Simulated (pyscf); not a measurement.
Optimised with ωB97X-D3(BJ)/def2-SVP in PySCF.

HO–P(OH)–SiH₃ → HO–PH–OH + silylene (SiH₂) [singlet]
Surface: singlet. Broken: P–Si, H–Si. Formed: H–P. Give ΔE‡ and ΔE from r²SCAN/def2-TZVP, relative to the reactant's lowest minimum found.

ΔE‡ = 44.3 kcal/mol, ΔE = +60.7 kcal/mol. CCSD(T)/def2-TZVPP + ΔMP2(QZVPP) gives 49.6 kcal/mol and +54.3 kcal/mol. Zero-point energy shifts the barrier by -1.5 kcal/mol. It is a 1,1-elimination, with an imaginary mode of 332i cm⁻¹. On the product side the descent ends in an adduct with a P–Si, H–Si contact, 10.3 kcal/mol under the separated species and 1.2 kcal/mol under the saddle at ωB97X-D3(BJ)/def2-TZVP. At r²SCAN this geometry lies under the product side: in single points on another level's saddle the reverse barrier vanishes, and the forward threshold there is about the reaction energy. What is counted as broken (P–Si, H–Si) persists as a longer contact in the product adduct; parting that adduct is a step of its own. At ωB97X-D3(BJ)/def2-TZVP the barrier from the zero used here is 52.8 kcal/mol. HO–P(OH)–SiH₃ lies 40.9 kcal/mol over its isomer HO–SiH₂–O–PH₂ (electronic energy, ωB97M-D3(BJ)/def2-TZVP). This is the saddle that the search found; another between the same sides may lie lower. The CCSD(T) − MP2 part came from the unnamed code, without density fitting, on the same reference.
